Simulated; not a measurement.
Input file:

```yaml
crystal:
  periodic: [false, false, false]
  atoms:
    - {symbol: N, position_ang: [0.000000, 0.000000, 1.806600]}
    - {symbol: Ga, position_ang: [0.000000, 0.000000, 0.000000]}
    - {symbol: N, position_ang: [0.000000, 0.000000, -1.806600]}
basis:
  gaussian: {orbitals: def2-SVP}
magnetization: {spin_polarized: true, initial_magnetization: 5}
correlation: {method: bccd_t, electrons: outside_noble_gas}
scf: {lower_state_search: light}
output: {forces: true}
```

```sh
$ dft run in.yaml --threads 1 --pin off --events-out ev --progress --plain --max-ram 2393MiB
```

(1) Roughly how long does this take on 1 thread of Arm Neoverse V1, shared host, and how much host memory?

```
599 factors; integrals over basis functions are off by at most 9.7e-4 eV
mean field evaluation 1: about -55281.1392 eV, gradient 1.1e1 eV
mean field evaluation 2: about -55281.1851 eV, gradient 1.1e1 eV
mean field evaluation 4: about -55282.0502 eV, gradient 2.0e0 eV
mean field evaluation 8: about -55282.0862 eV, gradient 2.5e-3 eV
mean field evaluation 16: about -55281.9993 eV, gradient 1.9e0 eV
mean field evaluation 32: about -55282.0618 eV, gradient 3.5e-1 eV
mean field evaluation 64: about -55275.0221 eV, gradient 1.7e1 eV
mean field evaluation 96: about -55277.3120 eV, gradient 1.5e-1 eV
mean field evaluation 128: about -55278.2459 eV, gradient 2.6e0 eV
mean field evaluation 160: about -55280.9913 eV, gradient 3.3e-3 eV
mean field evaluation 192: about -55279.7402 eV, gradient 2.8e0 eV
mean field evaluation 224: about -55278.4023 eV, gradient 8.0e-1 eV
mean field -55282.08623218 eV, -2031.5791974889 hartree, gradient 2.4e-6 eV, S^2 8.783617; 8 other end points of the search recorded, 0 dependent functions left out
determinant -55282.08623218 eV, -2031.5791974889 hartree, with singles and doubles -55289.50028333 eV, -2031.8516588430 hartree
determinant -55280.99134920 eV, -2031.5389612812 hartree, with singles and doubles -55288.30564956 eV, -2031.8077568619 hartree
determinant -55279.99985716 eV, -2031.5025246208 hartree, with singles and doubles -55288.21103747 eV, -2031.8042799317 hartree
16 core orbitals not correlated: weight in the atoms' cores, before any rotation towards them, 0.840 or more for the frozen orbitals, at most 0.155 for the correlated occupied ones
reference -55282.08623218 eV, -2031.5791974889 hartree; 9, 4 occupied and 35, 40 virtual orbitals, 599 factors
second order -6.34524747 eV of doubles, -0.00000000 eV of singles
cycle   1  -7.39481115 eV  change    1.9e-2 eV  update   8.7e-3
cycle   2  -7.39496162 eV  change   -1.5e-4 eV  update   1.7e-3
cycle   3  -7.39438169 eV  change    5.8e-4 eV  update   9.2e-4
cycle   4  -7.39409025 eV  change    2.9e-4 eV  update   3.6e-4
cycle   5  -7.39429880 eV  change   -2.1e-4 eV  update   1.9e-4
cycle   6  -7.39433639 eV  change   -3.8e-5 eV  update   8.5e-5
cycle   7  -7.39437512 eV  change   -3.9e-5 eV  update   3.4e-5
cycle   8  -7.39437991 eV  change   -4.8e-6 eV  update   1.3e-5
cycle   9  -7.39438209 eV  change   -2.2e-6 eV  update   5.7e-6
cycle  10  -7.39438264 eV  change   -5.6e-7 eV  update   2.2e-6
cycle  11  -7.39438321 eV  change   -5.7e-7 eV  update   9.0e-7
cycle  12  -7.39438334 eV  change   -1.3e-7 eV  update   4.0e-7
cycle  13  -7.39438318 eV  change    1.6e-7 eV  update   1.7e-7
cycle  14  -7.39438315 eV  change    3.2e-8 eV  update   8.3e-8
cycle  15  -7.39438314 eV  change    8.3e-9 eV  update   4.4e-8
perturbative correction -0.22111421 eV, -0.0081257974 hartree
the calculation of the forces begins
Total energy: -55289.70172954 eV, -2031.8590618547 hartree
Atom 0 at     0.000000     0.000000     1.806600 Å, force     0.000000     0.000000     4.603857 eV/Å
Atom 1 at     0.000000     0.000000     0.000000 Å, force    -0.000000    -0.000000    -0.000001 eV/Å
Atom 2 at     0.000000     0.000000    -1.806600 Å, force     0.000000    -0.000000    -4.603856 eV/Å
Dipole moment:     0.000000    -0.000000     0.000000 e Å
```

Forces (eV/Å):
```
N    0.000  0.000  4.604
Ga   0.000  0.000  0.000
N    0.000  0.000 -4.604
```

Results:

(1) 15 s wall and 0.26 GiB.
